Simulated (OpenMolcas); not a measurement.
# NH3 (ammonia): a chain of runs

Wanted: the energy (HF/ANO-S-VDZP), then a single-point energy (CASSCF(8,8)/ANO-S-VDZP), then a single-point energy (CASPT2(8,8)/ANO-S-VDZP) of NH3 (ammonia). 

The results are computed with OpenMolcas 26.06.

## 1. The molecule

The species is NH3 (4 atoms), meant as a singlet with charge 0. SMILES: `N`. The coordinates come from a GFN2-xTB relaxation.

Bond lengths: N1–H2 1.013 Å, N1–H3 1.013 Å, N1–H4 1.013 Å. Angles: H2–N1–H3 107.7°, H2–N1–H4 107.7°, H3–N1–H4 107.7°.

## 2. A single-point energy at HF/ANO-S-VDZP (run 1)

Contents of geom.xyz:

```xyz
4

N     -0.068160     0.242830     0.108060
H      0.491930    -0.300470     0.753380
H     -0.891960    -0.300620    -0.118350
H      0.468190     0.358250    -0.743090
```

Contents of step1.input:

```
>>> EXPORT MOLCAS_PRINT=2
&gateway
coord
geom.xyz
basis
ANO-S-VDZP
group
NoSym
&seward
&scf
prorbitals
1 1
```

Command:

```sh
$ export MOLCAS_MEM=1860
$ pymolcas step1.input > step1.log
```

Log:

```text
--- Start Module: gateway ---
[...]
--- Stop Module: gateway /rc=_RC_ALL_IS_WELL_ ---
--- Start Module: seward ---
[...]
      Basis functions           29
--- Stop Module: seward /rc=_RC_ALL_IS_WELL_ ---
--- Start Module: scf ---
[...]
       Convergence after  10 Iterations
[...]
::    Total SCF energy                                -56.2091196334
[...]
      Total spin, S                                     0.0000000000
[...]
      Total electronic charge=   10.000000
      Total            charge=   -0.000000
[...]
      Dipole Moment (debye):
      Origin of the operator (angstrom)=   -0.0520    0.1853    0.0825
                   X=  3.9880E-01               Y= -1.4221E+00               Z= -6.3256E-01           Total=  1.6067E+00
      Quadrupole Moment (debye*angstrom):
[...]
--- Stop Module: scf /rc=_RC_ALL_IS_WELL_ ---
[...]
```

Run time: 1.8 s. Hardware: 1 thread of Arm Neoverse V1, shared host; peak memory 0.37 GiB.

## 3. The energy at CASSCF(8,8)/ANO-S-VDZP (run 2)

geom.xyz is that of step 2.

Contents of step2.inp:

```
&GATEWAY
  Coord
  geom.xyz
  Basis
  ANO-S-VDZP
  Group
  NoSym

&SEWARD

&RASSCF
  FileOrb
  $CurrDir/step1.ScfOrb
  Spin
  1
  Nactel
  8 0 0
  Inactive
  1
  Ras2
  8
  OrbListing
  Nothing
  OrbAppear
  Compact
```

Command:

```sh
$ export MOLCAS_MEM=1860
$ pymolcas step2.inp > step2.log
```

Log:

```text
--- Start Module: gateway ---
[...]
--- Stop Module: gateway /rc=_RC_ALL_IS_WELL_ ---
--- Start Module: seward ---
[...]
      Basis functions           29
--- Stop Module: seward /rc=_RC_ALL_IS_WELL_ ---
--- Start Module: rasscf ---
[...]
      Number of active orbitals                  8
[...]
      Spin quantum number                      0.0
[...]
      Active orbitals                            8
[...]
      Number of CSFs                          1764
[...]
      Number of root(s) required                 1
[...]
 ###    WARNING: Large orbital rotation.                                     ###
 ###############################################################################
      Molecular orbital   6 of symmetry 1 MO space 2  weight is    0.169412
[...]
 ###    WARNING: Large orbital rotation.                                     ###
 ###############################################################################
      Molecular orbital   7 of symmetry 1 MO space 2  weight is    0.482894
[...]
 ###    WARNING: Large orbital rotation.                                     ###
 ###############################################################################
      Molecular orbital   8 of symmetry 1 MO space 2  weight is    0.482624
[...]
      Convergence after 13 iterations
[...]
      printout of CI-coefficients larger than  0.05 for root  1
      energy=     -56.309355
      conf/sym  11111111     Coeff  Weight
             1  22220000   0.97838 0.95722
            27  22200002  -0.05914 0.00350
            36  22ud00ud  -0.05306 0.00281
            45  2u2d0u0d  -0.05296 0.00280
            54  u22du00d   0.05313 0.00282
            63  22020020  -0.06199 0.00384
[...]
      Natural orbitals and occupation numbers for root  1
      sym 1:   1.984708   1.976274   1.976266   1.975047   0.018710   0.022812   0.022822   0.023360
      ************************************************************************************************************************
      *                                                    Final results                                                     *
[...]
::    RASSCF root number  1 Total energy:    -56.30935521
[...]
      Total electronic charge=   10.000000
      Total            charge=   -0.000000
[...]
      Dipole Moment (debye):
      Origin of the operator (angstrom)=   -0.0520    0.1853    0.0825
                   X=  3.9556E-01               Y= -1.4106E+00               Z= -6.2744E-01           Total=  1.5938E+00
      Quadrupole Moment (debye*angstrom):
[...]
--- Stop Module: rasscf /rc=_RC_ALL_IS_WELL_ ---
[...]
```

It took 2.4 s on 1 thread of Arm Neoverse V1, shared host; peak memory 0.37 GiB.

## 4. A single-point energy at CASPT2(8,8)/ANO-S-VDZP (ipea shift 0.25 Eh, pt2 variant SS) (run 3)

geom.xyz is that of step 3.

Contents of step3.inp:

```
&GATEWAY
Coord=geom.xyz
Basis=ANO-S-VDZP
Group=NoSym
&SEWARD
&RASSCF
FileOrb=$CurrDir/step2.RasOrb
Spin=1
Nactel=8 0 0
Inactive=1
Ras2=8
OrbListing=Nothing
OrbAppear=Compact
&CASPT2
Imaginary=0.2
```

Command:

```sh
$ export MOLCAS_MEM=1860
$ pymolcas step3.inp > step3.log
```

Log:

```text
--- Start Module: gateway ---
[...]
--- Stop Module: gateway /rc=_RC_ALL_IS_WELL_ ---
[...]
      Basis functions           29
[...]
--- Start Module: rasscf ---
[...]
      Number of active orbitals                  8
[...]
      Spin quantum number                      0.0
[...]
      Active orbitals                            8
[...]
      Number of CSFs                          1764
[...]
      Number of root(s) required                 1
[...]
      Convergence after  5 iterations
[...]
      printout of CI-coefficients larger than  0.05 for root  1
      energy=     -56.309355
      conf/sym  11111111     Coeff  Weight
             1  22220000   0.97838 0.95722
            27  22200002  -0.05912 0.00350
            36  22ud00ud  -0.05305 0.00281
            45  2u2d0u0d  -0.05296 0.00280
            54  u22du00d   0.05311 0.00282
            63  22020020  -0.06199 0.00384
[...]
      Natural orbitals and occupation numbers for root  1
      sym 1:   1.984710   1.976276   1.976268   1.975053   0.018707   0.022811   0.022820   0.023356
      ************************************************************************************************************************
      *                                                    Final results                                                     *
[...]
::    RASSCF root number  1 Total energy:    -56.30935521
[...]
      Total electronic charge=   10.000000
      Total            charge=   -0.000000
[...]
      Dipole Moment (debye):
      Origin of the operator (angstrom)=   -0.0520    0.1853    0.0825
                   X=  3.9552E-01               Y= -1.4105E+00               Z= -6.2738E-01           Total=  1.5936E+00
      Quadrupole Moment (debye*angstrom):
[...]
--- Stop Module: rasscf /rc=_RC_ALL_IS_WELL_ ---
--- Start Module: caspt2 ---
[...]
      E2 (Variational):          -0.0900924391
      Total energy:             -56.3994476475
[...]
      Reference weight:           0.97587
[...]
::    CASPT2 Root  1     Total energy:    -56.39944765
[...]
--- Stop Module: caspt2 /rc=_RC_ALL_IS_WELL_ ---
[...]
```

Run time: 2.6 s. Hardware: 1 thread of Arm Neoverse V1, shared host; peak memory 0.37 GiB.

## 5. Outcome

| quantity | value |
| --- | --- |
| run 1, HF/ANO-S-VDZP: total energy | -56.20912 Eh |
| run 1, HF/ANO-S-VDZP: dipole moment | 1.61 D |
| run 1, HF/ANO-S-VDZP: HOMO energy | -11.67 eV |
| run 1, HF/ANO-S-VDZP: LUMO energy | 2.91 eV |
| run 1, HF/ANO-S-VDZP: HOMO–LUMO gap | 14.59 eV |
| run 2, CASSCF(8,8)/ANO-S-VDZP: total energy | -56.30936 Eh |
| run 2, CASSCF(8,8)/ANO-S-VDZP: dipole moment (CASSCF density) | 1.59 D |
| run 3, CASPT2(8,8)/ANO-S-VDZP: total energy | -56.39945 Eh |
| run 3, CASPT2(8,8)/ANO-S-VDZP: dipole moment (CASSCF density) | 1.59 D |

What this shows: Mulliken charges (run 3, CASPT2(8,8)/ANO-S-VDZP) of the CASSCF density run from -0.30 on N1 to +0.10 on H2; they depend strongly on the basis.
